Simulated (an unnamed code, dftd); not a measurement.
Reaction: C2H5N (SMILES N1CC1) → C2H4N (SMILES C1[CH]N1, doublet) + H (doublet) (the C-H bond breaks)
Each species at its own B3LYP-D3(BJ)/def2-TZVP minimum (unnamed code).

Quantity: bond dissociation energy (enthalpy at 298 K, B3LYP-D3(BJ) rigid-rotor harmonic-oscillator terms), in kcal/mol. Open shells are spin-unrestricted; no spin-orbit coupling. CBS(X,Y): correlation extrapolated as X^-3, Hartree-Fock from the larger set. A bracket is a step between two methods taken in the basis named. The functionals are non-relativistic, so their misses hold any scalar relativity. Double hybrids freeze cores in their MP2 part. '+ core + X2C': CCSD(T) terms for core correlation (cc-pwCVTZ) and scalar relativity (cc-pVTZ-DK). For partners of very few electrons the exact lower level stands in for a higher one.

Compared with CCSD(T)/CBS(cc-pVTZ,cc-pVQZ) + [CCSDT(Q) - CCSD(T)]/cc-pVDZ + core + X2C (unnamed code): 105.1 kcal/mol.

Q: Rank these levels by how close they come to it, closest first: B2PLYP-D3(BJ)/def2-TZVPD (unnamed code + dftd3); B3LYP/def2-TZVPD (unnamed code); CAM-B3LYP-D3(BJ)/def2-TZVPD (unnamed code + dftd3); PBE-D4/def2-TZVPD (unnamed code + dftd4).

A: CAM-B3LYP-D3(BJ)/def2-TZVPD (102.4 kcal/mol, difference -2.7), B2PLYP-D3(BJ)/def2-TZVPD (102.0 kcal/mol, difference -3.1), B3LYP/def2-TZVPD (101.3 kcal/mol, difference -3.8), PBE-D4/def2-TZVPD (99.1 kcal/mol, difference -6.0)
